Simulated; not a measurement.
## Energy of B (space group No. 229) less that of α-phase B, by level of theory

B (space group No. 229) is a hypothetical body-centred cubic crystal with one atom per primitive cell, not a known phase of boron. No measured value is used here.

Q: Put these levels in order of the energy of B (space group No. 229) less that of α-phase B that they give for B, smallest first: PBE, PBE-D3(BJ), PBEsol, r²SCAN.

A: PBEsol (1648 meV/atom), PBE-D3(BJ) (1675 meV/atom), PBE (1715 meV/atom), r²SCAN (1836 meV/atom)

PBE-D3(BJ): a distance lies near a switch of the dispersion term, which can move the cell. Each level is taken at its own relaxed cell. The program's density-functional and Hartree–Fock values are scalar-relativistic unless marked +SOC, with PAW data made under PBE.
